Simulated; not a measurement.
Input file for the program: U-wB97X-V/cc-pVTZ on CH2O (SMILES C=O), a point of a bond scan (R = 0.886 Å).

Input:
```yaml
crystal:
  periodic: [false, false, false]
  atoms:
    - {symbol: C, position_ang: [-0.51670579, 0.09829943, 0.00047919]}
    - {symbol: O, position_ang: [0.66103162, -0.12575634, -0.00061304]}
    - {symbol: H, position_ang: [-1.11890473, -0.55161276, 0.00067705]}
    - {symbol: H, position_ang: [-0.91856377, 1.13034498, 0.00130264]}
basis:
  gaussian:
    orbitals: cc-pVTZ
hamiltonian:
  xc: {name: wB97X-V}
magnetization: {spin_polarized: true, initial_magnetization: 0}
```

The head of its log:

```
WARN dft: RAYON_NUM_THREADS=1 ignored (pool sized by the plan → 1); use --threads N
Functional definition: wB97X-V
integrals: 0.02 GiB planned
451 factors; their error is unknown
integrals: 0.05 GiB planned
108 factors; integrals over basis functions are off by at most 1.4e-5 eV
mean field: 0.30 GiB planned
mean field evaluation 1: about -3112.6680 eV, gradient 2.4e1 eV
mean field evaluation 2: about -3111.8991 eV, gradient 3.0e1 eV
```

Question: Give the final energy of this run.

Answer: -114.4615 hartree.
